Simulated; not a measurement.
# r2SCAN-rVV10/pcseg-1 (sfX2C) run of C3H8O (1-propanol)

Aim: the vertical electron affinity of C3H8O (1-propanol) at r2SCAN-rVV10/pcseg-1 (sfX2C), from 2 runs. 

The results are computed with an electronic-structure code.

**1. The system as given**

C3H8O: 12 atoms, total charge 0, spin state singlet. As SMILES, `CCCO`. Geometry: relaxed at PBE0-D4/def2-TZVP.

Bond lengths: C1–C2 1.519 Å, C2–C3 1.516 Å, C3–O4 1.412 Å, C1–H5 1.094 Å, C1–H6 1.092 Å, C1–H7 1.093 Å, C2–H8 1.097 Å, C2–H9 1.094 Å, C3–H10 1.101 Å, C3–H11 1.094 Å, O4–H12 0.961 Å. Some angles: C1–C2–C3 112.3°, C2–C3–O4 113.3°, C1–C2–H8 109.7°, C1–C2–H9 110.5°, C3–C2–H8 109.0°, C3–C2–H9 108.6°, C2–C1–H5 111.3°, C2–C1–H6 111.4°, C2–C1–H7 111.1°, C2–C3–H10 109.8°.

**2. The energy at r2SCAN-rVV10/pcseg-1 (sfX2C)**

File input.yaml:

```yaml
crystal:
  periodic: [false, false, false]
  atoms:
    - {symbol: C, position_ang: [-0.969100, 1.139200, -0.250500]}
    - {symbol: C, position_ang: [-0.161900, 0.113800, 0.526800]}
    - {symbol: C, position_ang: [0.802100, -0.651000, -0.358500]}
    - {symbol: O, position_ang: [1.602700, -1.571400, 0.351900]}
    - {symbol: H, position_ang: [-1.556100, 0.666100, -1.042600]}
    - {symbol: H, position_ang: [-1.662800, 1.676100, 0.399200]}
    - {symbol: H, position_ang: [-0.316500, 1.879500, -0.721400]}
    - {symbol: H, position_ang: [-0.839700, -0.597900, 1.015100]}
    - {symbol: H, position_ang: [0.408200, 0.599300, 1.325000]}
    - {symbol: H, position_ang: [0.247500, -1.152600, -1.166000]}
    - {symbol: H, position_ang: [1.500700, 0.042600, -0.835000]}
    - {symbol: H, position_ang: [1.022000, -2.198800, 0.790000]}
basis:
  gaussian: {orbitals: pcseg-1.json}
total_charge: 0
hamiltonian: {xc: r2scan, dispersion: rvv10, pseudopotentials: {relativity: scalar}}
```

The basis set pcseg-1 is read from a file made from the Basis Set Exchange's data (not shown).

On the command line:

```bash
$ dft run input.yaml --threads 1 --pin off --max-ram 2610MiB --events-out events.jsonl --progress --plain --runs-dir runs
```

What it wrote:

```text
Warning: RAYON_NUM_THREADS=1 ignored (pool sized by the plan → 1); use --threads N
Functional definition: r2SCAN+rVV10
  name "r2SCAN+rVV10"
  parameter k0 = 0.174
  parameter k1 = 0.065
  parameter a1 = 4.9479
  exchange = r2scan_x(k0 = k0, k1 = k1, a1 = a1)
  correlation = r2scan_c + rvv10(11.95, 0.0093)
1084 factors; their error is unknown
mean field evaluation 1: about -5274.9112 eV, gradient 6.7e1 eV
mean field evaluation 2: about -5266.6187 eV, gradient 9.0e1 eV
mean field evaluation 4: about -5285.3857 eV, gradient 4.2e0 eV
mean field evaluation 8: about -5285.4257 eV, gradient 6.8e-2 eV
mean field evaluation 16: about -5285.3522 eV, gradient 2.9e-5 eV
mean field -5285.35217473 eV, -194.2331098810 hartree, gradient 2.9e-5 eV, S^2 0.000000; 0 other end points of the search recorded, 0 dependent functions left out
reference -5285.35218514 eV, -194.2331102634 hartree; 17, 17 occupied and 79, 79 virtual orbitals, 1084 factors
Total energy: -5285.35218514 eV, -194.2331102634 hartree
Relativity: scalar
```

It took 8.4 s on 1 thread of Arm Neoverse V1, shared host; peak memory 0.28 GiB.

**3. The doublet anion, same level**

input.yaml: that of step 2 with these lines changed.

```diff
@@ -1 +1,3 @@
+basis:
+  gaussian: {orbitals: pcseg-1.json}
 crystal:
@@ -15,5 +17,4 @@
     - {symbol: H, position_ang: [1.022000, -2.198800, 0.790000]}
-basis:
-  gaussian: {orbitals: pcseg-1.json}
-total_charge: 0
 hamiltonian: {xc: r2scan, dispersion: rvv10, pseudopotentials: {relativity: scalar}}
+magnetization: {spin_polarized: false, initial_magnetization: 1}
+total_charge: -1
```

The basis set pcseg-1 is read from a file made from the Basis Set Exchange's data (not shown).

On the command line:

```bash
$ dft run input.yaml --threads 1 --pin off --max-ram 2610MiB --events-out events.jsonl --progress --plain --runs-dir runs
```

What it wrote:

```text
Warning: RAYON_NUM_THREADS=1 ignored (pool sized by the plan → 1); use --threads N
Functional definition: r2SCAN+rVV10
  name "r2SCAN+rVV10"
  parameter k0 = 0.174
  parameter k1 = 0.065
  parameter a1 = 4.9479
  exchange = r2scan_x(k0 = k0, k1 = k1, a1 = a1)
  correlation = r2scan_c + rvv10(11.95, 0.0093)
1084 factors; their error is unknown
mean field evaluation 1: about -5277.2115 eV, gradient 4.3e1 eV
mean field evaluation 2: about -5269.8590 eV, gradient 6.5e1 eV
mean field evaluation 4: about -5281.6766 eV, gradient 1.4e1 eV
mean field evaluation 8: about -5282.2972 eV, gradient 4.2e0 eV
mean field evaluation 16: about -5282.4698 eV, gradient 6.7e-2 eV
mean field evaluation 32: about -5282.2878 eV, gradient 1.1e0 eV
mean field evaluation 64: about -5282.4695 eV, gradient 5.7e-2 eV
mean field -5282.39799825 eV, -194.1245458978 hartree, gradient 2.4e-5 eV, S^2 0.750000; 9 other end points of the search recorded, 0 dependent functions left out
reference -5282.39801269 eV, -194.1245464284 hartree; 18, 17 occupied and 78, 79 virtual orbitals, 1084 factors
Total energy: -5282.39801269 eV, -194.1245464284 hartree
Relativity: scalar
```

Wall time 49 s (1 thread of Arm Neoverse V1, shared host); peak memory 0.28 GiB.

**4. Outcome**

At r2SCAN-rVV10/pcseg-1 (sfX2C):

```
                                         quantity          value
                      singlet C3H8O: total energy  -194.23311 Eh
                      doublet anion: total energy  -194.12455 Eh
                              doublet anion: ⟨S²⟩          0.750
vertical electron affinity (to the doublet anion)      -2.954 eV
```

The anion lies 2.95 eV (285 kJ/mol) above the neutral: the electron isn't bound at this level, and such a value depends on the basis. Without diffuse functions anions come out too high.
